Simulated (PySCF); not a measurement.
Simulated C 1s region for `N#CC=C=O` (cyanoketene), binding energy against the vacuum level.

Every computed line was given a Gaussian of 0.7 eV full width at half maximum and an area set by the number of equivalent atoms; the highest printed point is 100. Method used: delta-SCF UKS SCAN, pcX-2 on the ionised atom, pcseg-1 elsewhere, spin-free X2C in PySCF 2.14.0.

```json
{"binding energy (eV)": "291.7", "intensity": "0"}
{"binding energy (eV)": "291.8", "intensity": "1"}
{"binding energy (eV)": "291.9", "intensity": "2"}
{"binding energy (eV)": "292.0", "intensity": "4"}
{"binding energy (eV)": "292.1", "intensity": "10"}
{"binding energy (eV)": "292.2", "intensity": "19"}
{"binding energy (eV)": "292.3", "intensity": "33"}
{"binding energy (eV)": "292.4", "intensity": "51"}
{"binding energy (eV)": "292.5", "intensity": "72"}
{"binding energy (eV)": "292.6", "intensity": "90"}
{"binding energy (eV)": "292.7", "intensity": "100"}
{"binding energy (eV)": "292.8", "intensity": "100"}
{"binding energy (eV)": "292.9", "intensity": "89"}
{"binding energy (eV)": "293.0", "intensity": "71"}
{"binding energy (eV)": "293.1", "intensity": "50"}
{"binding energy (eV)": "293.2", "intensity": "32"}
{"binding energy (eV)": "293.3", "intensity": "18"}
{"binding energy (eV)": "293.4", "intensity": "9"}
{"binding energy (eV)": "293.5", "intensity": "4"}
{"binding energy (eV)": "293.6", "intensity": "2"}
{"binding energy (eV)": "293.7", "intensity": "1"}
{"binding energy (eV)": "293.8", "intensity": "0"}
{"binding energy (eV)": "293.9", "intensity": "0"}
{"binding energy (eV)": "294.0", "intensity": "0"}
{"binding energy (eV)": "294.1", "intensity": "0"}
{"binding energy (eV)": "294.2", "intensity": "0"}
{"binding energy (eV)": "294.3", "intensity": "0"}
{"binding energy (eV)": "294.4", "intensity": "0"}
{"binding energy (eV)": "294.5", "intensity": "0"}
{"binding energy (eV)": "294.6", "intensity": "0"}
{"binding energy (eV)": "294.7", "intensity": "0"}
{"binding energy (eV)": "294.8", "intensity": "1"}
{"binding energy (eV)": "294.9", "intensity": "3"}
{"binding energy (eV)": "295.0", "intensity": "6"}
{"binding energy (eV)": "295.1", "intensity": "12"}
{"binding energy (eV)": "295.2", "intensity": "19"}
{"binding energy (eV)": "295.3", "intensity": "29"}
{"binding energy (eV)": "295.4", "intensity": "39"}
{"binding energy (eV)": "295.5", "intensity": "47"}
{"binding energy (eV)": "295.6", "intensity": "51"}
{"binding energy (eV)": "295.7", "intensity": "49"}
{"binding energy (eV)": "295.8", "intensity": "42"}
{"binding energy (eV)": "295.9", "intensity": "32"}
{"binding energy (eV)": "296.0", "intensity": "22"}
{"binding energy (eV)": "296.1", "intensity": "13"}
{"binding energy (eV)": "296.2", "intensity": "7"}
{"binding energy (eV)": "296.3", "intensity": "4"}
{"binding energy (eV)": "296.4", "intensity": "2"}
{"binding energy (eV)": "296.5", "intensity": "1"}
{"binding energy (eV)": "296.6", "intensity": "0"}
```

Question: How many maxima does the curve show, and how many computed lines lie under it?

Answer: The curve has 2 maxima (at 292.7 and 295.6 eV). Under it lie 3 lines from 3 inequivalent carbon sites. At this width some lines have no maximum of their own.

Question: Decompose the envelope and assign each component. Numbering: `[N:1]#[C:2][CH:3]=[C:4]=[O:5]`.

Answer: 
```json
{"position (eV)": "292.72", "relative area": "1", "line": "C 1s", "atoms": "C2", "environment": "nitrile carbon"}
{"position (eV)": "292.77", "relative area": "1", "line": "C 1s", "atoms": "C3", "environment": "outer carbon of cumulated double bonds"}
{"position (eV)": "295.61", "relative area": "1", "line": "C 1s", "atoms": "C4", "environment": "central carbon of a ketene"}
```

Question: What are the centre and the root-mean-square width of the whole band?

Answer: The area-weighted mean of the lines is 293.70 eV. Their own spread about it is 1.35 eV (rms) and each Gaussian has σ = 0.7/2.355 = 0.30 eV; the variances add, which gives 1.38 eV.

The listed C 1s values span 2.89 eV, from C2 (bonded to N (triple bond) and C) to C4 (bonded to O (double bond) and C (double bond)). Summing the Pauling electronegativity differences to the bonded atoms, each weighted by its formal bond order, gives +1.47 for the lowest site and +1.78 for the highest; no listed site has a larger sum than the highest. The smallest sum, -0.35, belongs to C3, 0.05 eV above the lowest.

No satellites, vibrations or lifetime broadening are included. Spin contamination (⟨S²⟩ against 0.75 for a pure doublet) is marked for C 1s of C4 (0.88), which makes this value less certain. Geometry: GFN2-xTB; no solvent, vibrations or thermal averaging.

Time and hardware: the PySCF run behind this (6 atoms in its input) took 13 s of wall time on one thread (processor not recorded).
